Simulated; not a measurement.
Born–Oppenheimer molecular dynamics of H₄NO (6 atoms, charge 0, multiplicity 2). It starts at the highest image of a converged band, a first-order saddle point between two minima.

Computed with an electronic-structure code, UKS B3LYP-D4/def2-SVPD.

```yaml
ensemble: NVE (velocity Verlet)
time_step: 0.5 fs
steps_asked: 200
starting_velocities_drawn_for: 100 K
seed: 6405
```

Frames 5 fs apart, positions in Å, forces in eV/Å.

Velocities at 30.0 fs (Å/ps):

```
H -6.59 -30.64 -1.20
O 4.43 -6.67 0.32
N -4.99 11.31 -0.73
H 10.72 -14.33 -0.80
H -7.68 -1.91 12.35
H 2.56 -4.47 -5.28
```

```xyz
6
Properties=species:S:1:pos:R:3:forces:R:3 time_fs=30.0 energy_less_start_eV=-0.194 T=477
H -0.149 -1.012 -0.729 1.36 -1.06 2.04
O 0.473 -1.438 -0.009 -0.99 1.21 -2.17
N -0.700 0.811 -0.144 -0.72 -0.24 -0.11
H 1.313 -0.991 -0.220 -0.20 -0.38 0.22
H 0.113 1.416 -0.141 0.51 0.44 0.11
H -0.954 0.697 0.848 0.04 0.03 -0.09
6
Properties=species:S:1:pos:R:3:forces:R:3 time_fs=35.0 energy_less_start_eV=-0.236 T=559
H -0.121 -1.208 -0.638 -1.90 1.10 -2.25
O 0.494 -1.468 -0.014 1.66 -1.49 2.62
N -0.730 0.866 -0.150 0.60 0.54 0.09
H 1.345 -1.091 -0.215 0.34 0.25 -0.36
H 0.135 1.457 -0.073 -0.63 -0.38 -0.09
H -0.948 0.672 0.839 -0.07 -0.01 -0.01
6
Properties=species:S:1:pos:R:3:forces:R:3 time_fs=40.0 energy_less_start_eV=-0.263 T=609
H -0.178 -1.293 -0.702 1.71 -0.15 1.20
O 0.521 -1.509 -0.004 -0.87 0.27 -0.99
N -0.756 0.925 -0.154 -0.53 -0.40 0.18
H 1.392 -1.165 -0.278 -0.78 -0.14 -0.20
H 0.091 1.467 -0.024 0.63 0.47 -0.08
H -0.960 0.646 0.819 -0.16 -0.05 -0.11
6
Properties=species:S:1:pos:R:3:forces:R:3 time_fs=45.0 energy_less_start_eV=-0.317 T=709
H -0.077 -1.356 -0.704 -0.54 -0.02 0.00
O 0.544 -1.552 0.005 -0.22 -0.04 -0.06
N -0.784 0.983 -0.155 0.65 0.29 0.09
H 1.355 -1.245 -0.393 0.76 0.07 0.06
H 0.101 1.526 0.004 -0.69 -0.37 -0.06
H -1.003 0.609 0.781 0.03 0.07 -0.03
6
Properties=species:S:1:pos:R:3:forces:R:3 time_fs=50.0 energy_less_start_eV=-0.301 T=679
H -0.072 -1.418 -0.695 -0.38 -0.08 0.26
O 0.568 -1.593 0.011 0.58 0.39 -0.91
N -0.808 1.041 -0.156 -0.74 -0.56 -0.33
H 1.386 -1.338 -0.463 -0.22 -0.27 0.64
H 0.042 1.555 0.029 0.69 0.44 0.27
H -1.042 0.588 0.738 0.08 0.08 0.07
6
Properties=species:S:1:pos:R:3:forces:R:3 time_fs=55.0 energy_less_start_eV=-0.268 T=618
H -0.161 -1.497 -0.639 1.68 -0.14 0.98
O 0.598 -1.631 0.008 -1.73 0.10 -0.59
N -0.836 1.094 -0.161 0.66 0.25 0.19
H 1.430 -1.470 -0.441 0.02 0.09 -0.40
H 0.037 1.623 0.095 -0.71 -0.41 -0.15
H -1.064 0.583 0.708 0.07 0.11 -0.03
6
Properties=species:S:1:pos:R:3:forces:R:3 time_fs=60.0 energy_less_start_eV=-0.220 T=526
H -0.098 -1.568 -0.553 -2.10 0.41 -2.15
O 0.619 -1.669 0.006 2.25 -0.40 2.44
N -0.860 1.148 -0.164 -0.51 -0.49 -0.09
H 1.449 -1.589 -0.472 -0.18 0.05 -0.31
H -0.039 1.653 0.148 0.70 0.53 0.10
H -1.077 0.597 0.679 -0.16 -0.10 0.01
6
Properties=species:S:1:pos:R:3:forces:R:3 time_fs=65.0 energy_less_start_eV=-0.205 T=498
H -0.128 -1.599 -0.647 1.88 -0.24 1.74
O 0.648 -1.709 0.019 -1.36 0.33 -2.33
N -0.885 1.198 -0.166 0.65 0.20 0.46
H 1.429 -1.701 -0.577 -0.55 -0.01 0.58
H -0.057 1.739 0.194 -0.64 -0.39 -0.31
H -1.116 0.599 0.647 0.02 0.11 -0.14
6
Properties=species:S:1:pos:R:3:forces:R:3 time_fs=70.0 energy_less_start_eV=-0.192 T=473
H -0.024 -1.644 -0.580 -2.53 0.37 -1.31
O 0.670 -1.748 0.018 1.21 -0.17 1.55
N -0.906 1.248 -0.165 -0.63 -0.45 -0.56
H 1.381 -1.812 -0.604 1.29 -0.14 -0.25
H -0.138 1.794 0.202 0.64 0.44 0.37
H -1.158 0.613 0.601 0.02 -0.06 0.19
6
Properties=species:S:1:pos:R:3:forces:R:3 time_fs=75.0 energy_less_start_eV=-0.219 T=524
H -0.121 -1.659 -0.555 1.66 -0.24 0.85
O 0.696 -1.786 0.017 -0.50 0.06 -1.54
N -0.930 1.295 -0.168 0.43 0.19 0.29
H 1.460 -1.941 -0.598 -1.19 0.24 0.67
H -0.167 1.881 0.252 -0.58 -0.50 -0.20
H -1.188 0.628 0.583 0.18 0.25 -0.07
6
Properties=species:S:1:pos:R:3:forces:R:3 time_fs=80.0 energy_less_start_eV=-0.227 T=536
H -0.093 -1.690 -0.480 0.15 -0.06 -0.44
O 0.721 -1.823 0.010 -1.13 0.46 1.72
N -0.951 1.342 -0.171 -0.38 -0.35 -0.37
H 1.434 -2.047 -0.550 0.95 -0.35 -1.29
H -0.254 1.915 0.290 0.55 0.52 0.23
H -1.191 0.675 0.570 -0.14 -0.23 0.15
6
Properties=species:S:1:pos:R:3:forces:R:3 time_fs=85.0 energy_less_start_eV=-0.246 T=574
H -0.044 -1.731 -0.509 -0.46 0.10 -0.32
O 0.742 -1.859 0.017 1.28 -0.45 -0.53
N -0.975 1.386 -0.175 0.45 0.10 0.76
H 1.427 -2.166 -0.629 -0.85 0.40 0.84
H -0.292 2.001 0.336 -0.45 -0.35 -0.45
H -1.213 0.697 0.570 0.03 0.20 -0.31
```

Of the whole run (100 fs, mean temperature of the second half 530 K): The conserved energy stayed within 0.34 meV per atom of its start (net change 0.087 meV per atom), so the integration is sound. The system heated up, since it started high on the potential surface and ran downhill. A run of 0.1 ps of so small a system gives no equilibrium averages.

Run time: 5.6 min on 2 threads of Arm Neoverse N1, with other jobs on the host, peak memory 0.15 GiB.
